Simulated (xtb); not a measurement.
S₂ (SMILES S=S), triplet, geometry from GFN2-xTB. Base run: GFN2-xTB (xtb).

Geometry (Å):
```xyz
2

S      0.0000     0.0000    -0.9500
S      0.0000     0.0000     0.9500
```
Charge 0, spin multiplicity 3.
All else is at xtb's defaults.
Base energy -6.47645 Eh.

Each row names what was changed in the base input (with any setting that the change needs).

| change | ΔE vs base (eV) | SCF cycles |
|---|---|---|
| base | 0.00 | 7 |
| charge = 0; multiplicity = 1 | -0.07 | 7 |
| charge = 1; multiplicity = 2 | 13.51 | 7 |
| charge = 1; multiplicity = 4 | 16.06 | 7 |
| charge = 2; multiplicity = 3 | 36.01 | 8 |
| charge = 0; multiplicity = 7 | 17.95 | 7 |
| charge = 0; multiplicity = 5 | 6.36 | 7 |
| charge = -1; multiplicity = 2 | -6.91 | 7 |

All states are at the same geometry, so the differences are vertical. In GFN-xTB differences between charges lack an empirical shift and aren't ionisation energies, and spin states lack spin polarisation.
